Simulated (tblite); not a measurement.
# One shape, several levels: doublet [C4H3O]2+

Wanted: a comparison of 3 runs (IPEA1-xTB, GFN2-xTB, GFN1-xTB) of doublet [C4H3O]2+. 

The results are computed with tblite 0.8.0.

11 further runs of the same task are left out: 11 set aside as unsound or not needed.

### Step 1. Starting point

[C4H3O]2+ has 8 atoms, charge +2, and is taken as a doublet. As SMILES of the parent species, `C#CCC#[O+]`. Geometry: relaxed at GFN2-xTB. That shape belongs to the parent species and isn't relaxed for this state.

Bond lengths: C1–C2 1.197 Å, C2–C3 1.473 Å, C3–C4 1.388 Å, C4–O5 1.116 Å, C1–H6 1.055 Å, C3–H7 1.102 Å, C3–H8 1.102 Å. Angles: C1–C2–C3 178.8°, C2–C3–C4 103.1°, C3–C4–O5 174.0°, C2–C1–H6 177.2°, C2–C3–H7 110.7°, C2–C3–H8 110.6°, C4–C3–H7 112.4°, C4–C3–H8 112.4°, H7–C3–H8 107.7°.

### Step 2. Energy and forces at IPEA1-xTB (run 1)

Input file script.py:

```python
import json
import numpy as np
from ase import Atoms
from ase.units import Bohr
from tblite.ase import TBLite
from ase.units import Debye

system = Atoms(["C", "C", "C", "C", "O", "H", "H", "H"], positions=Bohr * np.array([
    [-0.755456, 2.829789, 2.119309],
    [-0.204846, 0.880537, 1.113729],
    [0.481597, -1.543320, -0.071545],
    [0.167827, -1.063802, -2.631330],
    [-0.148022, -0.475134, -4.631265],
    [-1.221802, 4.506146, 3.092178],
    [-0.760558, -3.070692, 0.606224],
    [2.441243, -2.063524, 0.402701],
]))
start = system.get_positions()

system.calc = TBLite(
    method="IPEA1-xTB",
    charge=2,
    multiplicity=2,
    accuracy=0.1,
    spin_polarization=1.0,
    verbosity=0,
)
print(f"Energy: {system.get_potential_energy():.6f} eV")
print(f"Dipole: {np.linalg.norm(system.get_dipole_moment()) / Debye:.4f} D")
for a, q in zip(system, system.get_charges()):
    print(f"{a.symbol}{a.index + 1} {q:+.4f}")
print("Forces (eV/angstrom):")
for a, F in zip(system, system.get_forces()):
    print(f"{a.symbol:<2} {F[0]:11.6f} {F[1]:11.6f} {F[2]:11.6f}")
json.dump(dict(energy=system.get_potential_energy(), forces=system.get_forces().tolist(), dipole=system.get_dipole_moment().tolist(), charges=system.get_charges().tolist(),
               symbols=system.get_chemical_symbols(), start=start.tolist(), final=system.positions.tolist()), open("results.json", "w"))
```

Command:

```bash
$ python script.py
```

What it wrote:

```text
Energy: -398.746848 eV
Dipole: 0.8386 D
C1 +0.2189
C2 +0.1968
C3 +0.1044
C4 +0.3651
O5 +0.2285
H6 +0.2903
H7 +0.2980
H8 +0.2980
Forces (eV/angstrom):
C    -0.921822    3.304922    1.861815
C     1.647060   -5.732825   -2.444989
C    -0.563998    2.206984    1.924518
C    -0.630947    1.047939   -4.526947
O     0.488793   -1.021592    2.490039
H    -0.210807    0.738429    0.346608
H     0.029762   -0.292932    0.178721
H     0.161959   -0.250925    0.170234
```

Wall time 0.21 s (1 thread of Intel Xeon at 2.70GHz, shared host).

### Step 3. Energy and gradient at GFN2-xTB (run 2)

Input file xtb_job.py:

```python
"""GFN2-xTB energy and gradient"""
import json
import numpy as np
from tblite.interface import Calculator

symbols = ["C", "C", "C", "C", "O", "H", "H", "H"]
numbers = np.array([6, 6, 6, 6, 8, 1, 1, 1])
positions = np.array([
    [-0.399770, 1.497460, 1.121490],
    [-0.108400, 0.465960, 0.589360],
    [0.254850, -0.816690, -0.037860],
    [0.088810, -0.562940, -1.392440],
    [-0.078330, -0.251430, -2.450760],
    [-0.646550, 2.384550, 1.636310],
    [-0.402470, -1.624940, 0.320800],
    [1.291850, -1.091970, 0.213100],
]) / 0.529177210903  # angstrom to bohr

xtb = Calculator("GFN2-xTB", numbers, positions, charge=2, uhf=1)
xtb.set("accuracy", 0.1)
xtb.add("spin-polarization", 1.0)
result = xtb.singlepoint()

print(f"Total energy: {result.get('energy') * 2625.4996:.8f} kJ/mol")
eps = np.atleast_2d(result.get("orbital-energies")) * 27.211386
occ = np.atleast_2d(result.get("orbital-occupations"))
filled = occ.sum(axis=0) if eps.shape[0] == 1 else occ[0]
homo = np.nonzero(filled > 0.5)[0].max()
print("  MO   occupation   energy/eV")
for i in range(max(0, homo - 4), min(eps.shape[1], homo + 5)):
    print(f"{i + 1:4d} {filled[i]:10.4f} {eps[0, i]:12.4f}")
mu = result.get("dipole") * 2.541746
print(f"dipole: {np.linalg.norm(mu):.4f} D, components " + " ".join(f"{c:.4f}" for c in mu))
q = result.get("charges")
g = result.get("gradient")
print("atom     charge      dE/dx        dE/dy        dE/dz   (Eh/bohr)")
for i, s in enumerate(symbols):
    print(f"{s:<2}{i + 1:<3} {q[i]:9.4f} {g[i, 0]:12.7f} {g[i, 1]:12.7f} {g[i, 2]:12.7f}")
print(f"gradient norm {np.linalg.norm(g):.6f} Eh/bohr")
out = {k: np.asarray(result.get(k)).tolist() for k in ("energy", "gradient", "charges", "dipole", "orbital-energies", "orbital-occupations")}
out.update(symbols=symbols, positions=(positions * 0.529177210903).tolist())
json.dump(out, open("results.json", "w"))
```

Command:

```bash
$ python xtb_job.py
```

What it wrote:

```text
------------------------------------------------------------
  cycle        total energy    energy error   density error
------------------------------------------------------------
      1     -12.71043161291  -1.3006018E+01   2.2670311E-01
      2     -12.75515869249  -4.4727080E-02   1.3222348E-01
      3     -12.68049142342   7.4667269E-02   9.6398152E-02
      4     -12.78316009706  -1.0266867E-01   2.4642125E-02
      5     -12.78698000803  -3.8199110E-03   8.1795717E-03
      6     -12.78788880631  -9.0879828E-04   3.7586303E-03
      7     -12.78791181490  -2.3008588E-05   1.9677766E-03
      8     -12.78794328693  -3.1472039E-05   8.8251530E-04
      9     -12.78794147514   1.8117909E-06   8.0204415E-04
     10     -12.78794620946  -4.7343193E-06   1.3778929E-04
     11     -12.78794626227  -5.2809515E-08   4.1220759E-05
     12     -12.78794626580  -3.5303191E-09   1.7837578E-05
     13     -12.78794626679  -9.8483177E-10   4.2184657E-06
     14     -12.78794626684  -5.4395599E-11   1.1990660E-06
------------------------------------------------------------

 total:                                   0.005 sec
Total energy: -33574.74780842 kJ/mol
  MO   occupation   energy/eV
   8     1.0000     -27.7861
   9     1.0000     -27.4467
  10     1.0000     -26.3660
  11     1.0000     -25.9009
  12     1.0000     -25.6387
  13     0.0000     -20.5790
  14     0.0000     -20.2647
  15     0.0000     -18.5959
  16     0.0000     -18.3931
dipole: 1.0140 D, components 0.1995 -0.7581 -0.6431
atom     charge      dE/dx        dE/dy        dE/dz   (Eh/bohr)
C 1      0.1568    0.0138048   -0.0493994   -0.0273291
C 2      0.1940   -0.0259840    0.0895019    0.0341154
C 3     -0.0312    0.0125582   -0.0435026   -0.0159364
C 4      0.3860    0.0083850   -0.0126481    0.0659999
O 5      0.2519   -0.0060205    0.0129232   -0.0286245
H 6      0.3301    0.0053739   -0.0190058   -0.0097862
H 7      0.3562    0.0027228    0.0132049   -0.0096514
H 8      0.3563   -0.0108401    0.0089260   -0.0087878
gradient norm 0.148915 Eh/bohr
```

It took 0.19 s on 1 thread of Intel Xeon at 2.70GHz, shared host.

### Step 4. Energy and forces at GFN1-xTB (run 3)

Input file run.py:

```python
import json
import numpy as np
from tblite.interface import Calculator

symbols = ["C", "C", "C", "C", "O", "H", "H", "H"]
numbers = np.array([6, 6, 6, 6, 8, 1, 1, 1])
positions = np.array([  # bohr
    [-0.755456, 2.829789, 2.119309],
    [-0.204846, 0.880537, 1.113729],
    [0.481597, -1.543320, -0.071545],
    [0.167827, -1.063802, -2.631330],
    [-0.148022, -0.475134, -4.631265],
    [-1.221802, 4.506146, 3.092178],
    [-0.760558, -3.070692, 0.606224],
    [2.441243, -2.063524, 0.402701],
])

calc = Calculator("GFN1-xTB", numbers, positions, charge=2, uhf=1)
calc.set("verbosity", 0)
calc.set("accuracy", 0.1)
sp = calc.singlepoint()

print(f"Total energy: {sp.get('energy') * 27.211386:.8f} eV")
eps = np.atleast_2d(sp.get("orbital-energies")) * 27.211386
occ = np.atleast_2d(sp.get("orbital-occupations"))
filled = occ.sum(axis=0) if eps.shape[0] == 1 else occ[0]
homo = np.nonzero(filled > 0.5)[0].max()
print("  MO   occupation   energy/eV")
for i in range(max(0, homo - 4), min(eps.shape[1], homo + 5)):
    print(f"{i + 1:4d} {filled[i]:10.4f} {eps[0, i]:12.4f}")
mu = sp.get("dipole") * 2.541746
print(f"|mu|: {np.linalg.norm(mu):.4f} D, components " + " ".join(f"{c:.4f}" for c in mu))
q = sp.get("charges")
g = sp.get("gradient")
print("atom     charge      dE/dx        dE/dy        dE/dz   (Eh/bohr)")
for i, s in enumerate(symbols):
    print(f"{s:<2}{i + 1:<3} {q[i]:9.4f} {g[i, 0]:12.7f} {g[i, 1]:12.7f} {g[i, 2]:12.7f}")
print(f"gradient norm {np.linalg.norm(g):.6f} Eh/bohr")
out = {k: np.asarray(sp.get(k)).tolist() for k in ("energy", "gradient", "charges", "dipole", "orbital-energies", "orbital-occupations")}
out.update(symbols=symbols, positions=(positions * 0.529177210903).tolist())
json.dump(out, open("results.json", "w"))
```

Command:

```bash
$ python run.py
```

What it wrote:

```text
Total energy: -362.32817488 eV
  MO   occupation   energy/eV
   8     2.0000     -29.0271
   9     2.0000     -28.5672
  10     2.0000     -27.8947
  11     1.9724     -26.5941
  12     1.0276     -26.4099
  13     0.0000     -21.5650
  14     0.0000     -21.3630
  15     0.0000     -19.3247
  16     0.0000     -19.1483
|mu|: 0.8643 D, components 0.0508 0.0248 0.8624
atom     charge      dE/dx        dE/dy        dE/dz   (Eh/bohr)
C 1      0.3067    0.0179735   -0.0640997   -0.0347657
C 2      0.2189   -0.0265389    0.0919936    0.0378186
C 3      0.0142    0.0069344   -0.0270644   -0.0229063
C 4      0.6352    0.0079459   -0.0104349    0.0702599
O 5     -0.0037   -0.0059504    0.0120653   -0.0319165
H 6      0.2681    0.0050824   -0.0180008   -0.0093104
H 7      0.2802    0.0029023    0.0095439   -0.0049453
H 8      0.2803   -0.0083491    0.0059971   -0.0042343
gradient norm 0.156638 Eh/bohr
```

Run time: 0.16 s. Hardware: 1 thread of Intel Xeon at 2.70GHz, shared host.

### Step 5. The series

```
run      level  spin polarization  energy (Eh)  largest force (eV/Å)  wall time
  1  IPEA1-xTB                  1   -14.653676                 6.446     0.21 s
  2   GFN2-xTB                  1   -12.787946                 5.103     0.19 s
  3   GFN1-xTB                  –   -13.315315                 5.294     0.16 s
```

### Step 6. Results

| quantity | value |
| --- | --- |
| run 3: total energy | -13.31531 Eh |
| run 3: HOMO energy (as the program lists it) | -26.41 eV |
| run 3: LUMO energy (as the program lists it) | -21.56 eV |
| run 3: largest force on an atom | 5.294 eV/Å |

**Reading.** Force-field and semi-empirical energies have zeros of their own, so their totals don't compare. All runs together took 0.56 s, the longest 0.21 s.
